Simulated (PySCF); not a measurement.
Someone meant to run MP2/pcseg-1 run with PySCF on CH4, charge -1, doublet, at the geometry of the source list (a state made from the parent by changing its charge; the spin is typed, not shown lowest) (in this run its highest filled SCF level lies above zero, so its values depend strongly on the basis, on diffuse functions most of all).

PySCF was given this input:
```python
from pyscf import gto, scf, mp

mol = gto.Mole()
mol.atom = '''
    C    -0.00000000   -0.00000000    0.00000000
    H    -0.70640000   -0.28200000   -0.76870000
    H     0.11510000    1.07520000    0.00700000
    H    -0.36470000   -0.32970000    0.96310000
    H     0.95600000   -0.46350000   -0.20140000
'''
mol.basis = 'pcseeg-1'
mol.charge = -1
mol.spin = 1
mol.verbose = 4
mol.build()

mf = scf.UHF(mol)
mf.kernel()

pt = mp.MP2(mf)
pt.kernel()
print('E(MP2) = %.10f' % pt.e_tot)
```

Output, abridged:

```
Traceback (most recent call last):
  File "site-packages/pyscf/gto/basis/__init__.py", line 695, in load
  File "site-packages/basis_set_exchange/api.py", line 213, in get_basis
  File "site-packages/basis_set_exchange/api.py", line 84, in _get_basis_metadata
KeyError: 'Basis set pcseeg-1 does not exist'

During handling of the above exception, another exception occurred:

Traceback (most recent call last):
  File "input.py", line 15, in <module>
  File "site-packages/pyscf/gto/mole.py", line 2563, in build
  File "site-packages/pyscf/gto/mole.py", line 458, in format_basis
  File "site-packages/pyscf/gto/mole.py", line 493, in converter
  File "site-packages/pyscf/gto/mole.py", line 486, in load
  File "site-packages/pyscf/gto/basis/__init__.py", line 698, in load
pyscf.lib.exceptions.BasisNotFoundError: pcseeg-1
```

**Question.** Find the mistake and give the fix.

**Answer.** The basis name is misspelt as pcseeg-1. The program stops before any SCF cycle: `pyscf.lib.exceptions.BasisNotFoundError: pcseeg-1`. Mend: type pcseg-1.
```diff
 '''
-mol.basis = 'pcseeg-1'
+mol.basis = 'pcseg-1'
 mol.charge = -1
```
The mended run converges to -40.20163 Eh.
